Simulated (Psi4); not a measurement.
# CH2O (SMILES [CH2][O]), step by step, part 2 of 2

Psi4 1.11. The steps go on from the part before.

**3. Vibrational wavenumbers at U-wB97X-D/3-21G (density fitting) (run 2)**

File run.py:

```python
import numpy as np
from ase.calculators.psi4 import Psi4
from ase import Atoms
from ase.vibrations import Vibrations

atoms = Atoms(['C', 'O', 'H', 'H'], positions=[
    [0.002801, -0.059305, -0.203559],
    [1.005965, 0.692294, 0.308793],
    [-0.949222, 0.463406, -0.308009],
    [-0.023805, -1.088753, 0.157014],
])
calc = Psi4(atoms=atoms, method='wb97x-d', basis='3-21G', memory='1600MB', num_threads=1, charge=0, multiplicity=3, label='psi4-calc', reference='uks')
atoms.calc = calc

vib = Vibrations(atoms, delta=0.01)
vib.run()
vib.summary()
```

Run with:

```
python run.py
```

psi4-calc.dat:

```text
gradient() will perform analytic gradient computation.

   => Loading Basis Set <=

    Name: 3-21G
    Role: ORBITAL
    Keyword: BASIS

   => WB97X-D: Empirical Dispersion <=

    Chai and Head-Gordon Dispersion Correction

        s6 =       1.000000

         ---------------------------------------------------------
                                   SCF
                              UKS Reference
                        1 Threads,   1525 MiB Core
         ---------------------------------------------------------

  ==> Geometry <==

    Molecular point group: c1
    Full point group: C1

    Geometry (in Angstrom), charge = 0, multiplicity = 3:

       Center              X                  Y                   Z               Mass
    ------------   -----------------  -----------------  -----------------  -----------------
         C           -0.501797813021    -0.383566911219    -0.282008419546    12.000000000000
         O            0.501366186979     0.368032088781     0.230343580454    15.994914619570
         H           -1.453820813021     0.139144088781    -0.386458419546     1.007825032230
         H           -0.528403813021    -1.413014911219     0.088564580454     1.007825032230

  Running in c1 symmetry.

  Rotational constants: A =      8.70131  B =      1.07926  C =      0.98005 [cm^-1]
  Rotational constants: A = 260858.57493  B =  32355.44710  C =  29381.12211 [MHz]
  Nuclear repulsion =   28.956730211581750

  Charge       = 0
  Multiplicity = 3
  Electrons    = 16
  Nalpha       = 9
  Nbeta        = 7

  ==> Algorithm <==

  SCF Algorithm Type is DF.
  DIIS enabled.
  MOM disabled.
  Fractional occupation disabled.
  Guess Type is SAD.
  Energy threshold   = 1.00e-08
  Density threshold  = 1.00e-08
  Integral threshold = 1.00e-12

  ==> Primary Basis <==

  Basis Set: 3-21G
    Blend: 3-21G
    Number of shells: 14
    Number of basis functions: 22
    Number of Cartesian functions: 22
    Spherical Harmonics?: false
    Max angular momentum: 1

  ==> DFT Potential <==

   => LibXC <=

    Version 7.1.2

   => Composite Functional: WB97X-D <=

    wB97X-D Hyb-GGA Exchange-Correlation Functional

    Deriv               =              1
    GGA                 =           TRUE
    Meta                =          FALSE

    Exchange Hybrid     =           TRUE
    MP2 Hybrid          =          FALSE

   => Exchange-Correlation Functionals <=

    1.0000   wB97X-D range-separated functional

   => Exact (HF) Exchange <=

    0.7780            HF,LR [omega = 0.2000]
    0.2220               HF

   => LibXC Density Thresholds  <==

    XC_HYB_GGA_XC_WB97X_D:  1.00E-14

   => Molecular Quadrature <=

    Radial Scheme          =       TREUTLER
    Pruning Scheme         =           NONE
    Nuclear Scheme         =       TREUTLER

    Blocking Scheme        =         OCTREE
    BS radius alpha        =              1
    Pruning alpha          =              1
    Radial Points          =             75
    Spherical Points       =            302
    Total Points           =          86356
    Total Blocks           =            720
    Max Points             =            255
    Max Functions          =             22
    Weights Tolerance      =       1.00E-15

   => Loading Basis Set <=

    Name: (3-21G AUX)
    Role: JKFIT
    Keyword: DF_BASIS_SCF

  ==> Integral Setup <==

  DFHelper Memory: AOs need 0.003 GiB; user supplied 1.067 GiB.
  SCF_SUBTYPE=INCORE selected. In-core MEM_DF algorithm will be used.
  Using in-core AOs.

  ==> MemDFJK: Density-Fitted J/K Matrices <==

    J tasked:                   Yes
    K tasked:                   Yes
    wK tasked:                  Yes
    Omega:                2.000E-01
    Memory [MiB]:              1092
    Algorithm:                 Core
    Schwarz Cutoff:           1E-12
    Mask sparsity (%):       0.0000
    Fitting Condition:        1E-10

   => Auxiliary Basis Set <=

  Basis Set: (3-21G AUX)
    Blend: DEF2-UNIVERSAL-JKFIT
    Number of shells: 62
    Number of basis functions: 222
    Number of Cartesian functions: 222
    Spherical Harmonics?: false
    Max angular momentum: 4

  Cached 100.0% of DFT collocation blocks in 0.051 [GiB].

  Minimum eigenvalue in the overlap matrix is 4.3178941537E-02.
  Reciprocal condition number of the overlap matrix is 1.2685661879E-02.
    Using symmetric orthogonalization.

  ==> Pre-Iterations <==

  SCF Guess: Superposition of Atomic Densities via on-the-fly atomic UHF (no occupation information).

   -------------------------
    Irrep   Nso     Nmo
   -------------------------
     A         22      22
   -------------------------
    Total      22      22
   -------------------------

  ==> Iterations <==

                           Total Energy        Delta E     RMS |[F,P]|

   @DF-UKS iter SAD:  -113.04223803386293   -1.13042e+02   0.00000e+00
   @DF-UKS iter   1:  -113.69127421014389   -6.49036e-01   9.52738e-03 DIIS/ADIIS
   @DF-UKS iter   2:  -113.71353698031569   -2.22628e-02   6.15596e-03 DIIS/ADIIS
   @DF-UKS iter   3:  -113.72027137901328   -6.73440e-03   1.87229e-03 DIIS/ADIIS
   @DF-UKS iter   4:  -113.72137431098223   -1.10293e-03   9.34318e-04 DIIS/ADIIS
   @DF-UKS iter   5:  -113.72181496485639   -4.40654e-04   2.44867e-04 DIIS/ADIIS
   @DF-UKS iter   6:  -113.72189621515521   -8.12503e-05   6.21390e-05 DIIS
   @DF-UKS iter   7:  -113.72190236757304   -6.15242e-06   1.89131e-05 DIIS
   @DF-UKS iter   8:  -113.72190268205679   -3.14484e-07   3.12930e-06 DIIS
   @DF-UKS iter   9:  -113.72190269248070   -1.04239e-08   6.53648e-07 DIIS
   @DF-UKS iter  10:  -113.72190269275605   -2.75350e-10   1.07390e-07 DIIS
   @DF-UKS iter  11:  -113.72190269276969   -1.36424e-11   2.07775e-08 DIIS
   @DF-UKS iter  12:  -113.72190269277033   -6.39488e-13   7.45374e-09 DIIS
  Energy and wave function converged.

  ==> Post-Iterations <==

   Electrons on quadrature grid:
      Nalpha   =    9.0000002609 ; deviation = 2.609e-07
      Nbeta    =    6.9999999330 ; deviation = -6.698e-08
      Ntotal   =   16.0000001940 ; deviation = 1.940e-07

   @Spin Contamination Metric:   3.144159887E-03
   @S^2 Expected:                2.000000000E+00
   @S^2 Observed:                2.003144160E+00
   @S   Expected:                1.000000000E+00
   @S   Observed:                1.000000000E+00

    Orbital Energies [Eh]
    ---------------------

    Alpha Occupied:

       1A    -19.249135     2A    -10.284821     3A     -1.170232
       4A     -0.750864     5A     -0.597620     6A     -0.541807
       7A     -0.498687     8A     -0.439732     9A     -0.266319

    Alpha Virtual:

      10A      0.220415    11A      0.279264    12A      0.284391
      13A      0.776516    14A      0.794760    15A      0.854659
      16A      0.968438    17A      1.103397    18A      1.439037
      19A      1.541598    20A      1.574902    21A      1.665923
      22A      2.867424

    Beta Occupied:

       1A    -19.223729     2A    -10.275307     3A     -1.093539
       4A     -0.701080     5A     -0.537790     6A     -0.502553
       7A     -0.418852

    Beta Virtual:

       8A     -0.066838     9A      0.053401    10A      0.235315
      11A      0.302888    12A      0.316845    13A      0.794736
      14A      0.845734    15A      0.874398    16A      0.988122
      17A      1.121965    18A      1.465697    19A      1.585953
      20A      1.666093    21A      1.690798    22A      2.924065

    Final Occupation by Irrep:
              A
    DOCC [     7 ]
    SOCC [     2 ]
    NA   [     9 ]
    NB   [     7 ]

  @DF-UKS Final Energy:  -113.72190269277033

   => Energetics <=

    Nuclear Repulsion Energy =             28.9567302115817498
    One-Electron Energy =                -211.9340490344638965
    Two-Electron Energy =                  79.3615251019662935
    DFT Exchange-Correlation Energy =     -10.1059118594634629
    Empirical Dispersion Energy =          -0.0001971123910115
    VV10 Nonlocal Energy =                  0.0000000000000000
    Total Energy =                       -113.7219026927703283

  UHF NO Occupations:
  HONO-2 :    7  A 1.9992020
  HONO-1 :    8  A 1.0000000
  HONO-0 :    9  A 1.0000000
  LUNO+0 :   10  A 0.0007980
  LUNO+1 :   11  A 0.0004199
  LUNO+2 :   12  A 0.0002198
  LUNO+3 :   13  A 0.0000934

Computation Completed

Properties will be evaluated at   0.000000,   0.000000,   0.000000 [a0]

Properties computed using the SCF density matrix

 Multipole Moments:

 ------------------------------------------------------------------------------------
     Multipole            Electronic (a.u.)      Nuclear  (a.u.)        Total (a.u.)
 ------------------------------------------------------------------------------------

 L = 1.  Multiply by 2.5417464519 to convert [e a0] to [Debye]
 Dipole X            :          1.3204306           -1.8558660           -0.5354354
 Dipole Y            :          0.9066126           -1.1924466           -0.2858340
 Dipole Z            :          0.3837257           -0.2781596            0.1055661
 Magnitude           :                                                    0.6160652

 ------------------------------------------------------------------------------------

	total time  =          2 seconds =       0.03 minutes

         ------------------------------------------------------------
                                   SCF GRAD
         ------------------------------------------------------------

  ==> Geometry <==

    Molecular point group: c1
    Full point group: C1

    Geometry (in Angstrom), charge = 0, multiplicity = 3:

       Center              X                  Y                   Z               Mass
    ------------   -----------------  -----------------  -----------------  -----------------
         C           -0.501797813021    -0.383566911219    -0.282008419546    12.000000000000
         O            0.501366186979     0.368032088781     0.230343580454    15.994914619570
         H           -1.453820813021     0.139144088781    -0.386458419546     1.007825032230
         H           -0.528403813021    -1.413014911219     0.088564580454     1.007825032230

  Nuclear repulsion =   28.956730211581750

  ==> Basis Set <==

  Basis Set: 3-21G
    Blend: 3-21G
    Number of shells: 14
    Number of basis functions: 22
    Number of Cartesian functions: 22
    Spherical Harmonics?: false
    Max angular momentum: 1

  ==> DFJKGrad: Density-Fitted SCF Gradients <==

    Gradient:                    1
    J tasked:                  Yes
    K tasked:                  Yes
    wK tasked:                 Yes
    Omega:               2.000E-01
    Integrals threads:           1
    Memory [MiB]:             1144
    Schwarz Cutoff:          1E-12
    Fitting Condition:       1E-10

   => Auxiliary Basis Set <=

  Basis Set: (3-21G AUX)
    Blend: DEF2-UNIVERSAL-JKFIT
    Number of shells: 62
    Number of basis functions: 222
    Number of Cartesian functions: 222
    Spherical Harmonics?: false
    Max angular momentum: 4

  ==> DFT Potential <==

   => LibXC <=

    Version 7.1.2

   => Composite Functional: WB97X-D <=

    wB97X-D Hyb-GGA Exchange-Correlation Functional

    Deriv               =              1
    GGA                 =           TRUE
    Meta                =          FALSE

    Exchange Hybrid     =           TRUE
    MP2 Hybrid          =          FALSE

   => Exchange-Correlation Functionals <=

    1.0000   wB97X-D range-separated functional

   => Exact (HF) Exchange <=

    0.7780            HF,LR [omega = 0.2000]
    0.2220               HF

   => LibXC Density Thresholds  <==

    XC_HYB_GGA_XC_WB97X_D:  1.00E-14

   => Molecular Quadrature <=

    Radial Scheme          =       TREUTLER
    Pruning Scheme         =           NONE
    Nuclear Scheme         =       TREUTLER

    Blocking Scheme        =         OCTREE
    BS radius alpha        =              1
    Pruning alpha          =              1
    Radial Points          =             75
    Spherical Points       =            302
    Total Points           =          86356
    Total Blocks           =            720
    Max Points             =            255
    Max Functions          =             22
    Weights Tolerance      =       1.00E-15

  -Total Gradient:
     Atom            X                  Y                   Z
    ------   -----------------  -----------------  -----------------
       1       -0.000852225174     0.001510756036    -0.001180705462
       2       -0.000171025181    -0.000223680957     0.000169012039
       3        0.000644460024    -0.000068602840     0.000192312101
       4        0.000321286599    -0.001261161565     0.000775655745

	total time  =          0 seconds =       0.00 minutes
```

Standard output:

```text
---------------------
  #    meV     cm^-1
---------------------
  0    9.6i     77.6i
  1    4.3i     34.9i
  2    3.2i     26.0i
  3    0.7i      6.0i
  4    0.4i      3.3i
  5    0.3i      2.5i
  6   83.0     669.5
  7  109.8     885.7
  8  144.9    1168.8
  9  170.8    1377.6
 10  380.8    3071.7
 11  395.3    3188.3
---------------------
Zero-point energy: 0.642 eV
```

Run time: 63 s. Hardware: 1 thread of Intel Xeon 6975P-C (Granite Rapids), shared host; peak memory 0.54 GiB.

**4. Summary of results**

What follows sums up all 2 parts.

| quantity | value |
| --- | --- |
| run 1, U-wB97X-D/3-21G: total energy at the end | -113.72191 Eh |
| run 1, U-wB97X-D/3-21G: dipole moment | 1.56 D |
| run 1, U-wB97X-D/3-21G: HOMO energy (highest over α and β) | -7.24 eV |
| run 1, U-wB97X-D/3-21G: LUMO energy (lowest over α and β) | -1.82 eV |
| run 1, U-wB97X-D/3-21G: dispersion energy | -0.52 kJ/mol |
| run 1, U-wB97X-D/3-21G: ⟨S²⟩ | 2.003 |

In words: The optimisation (run 1, U-wB97X-D/3-21G) took 9 steps and changed the energy by -0.153 eV.
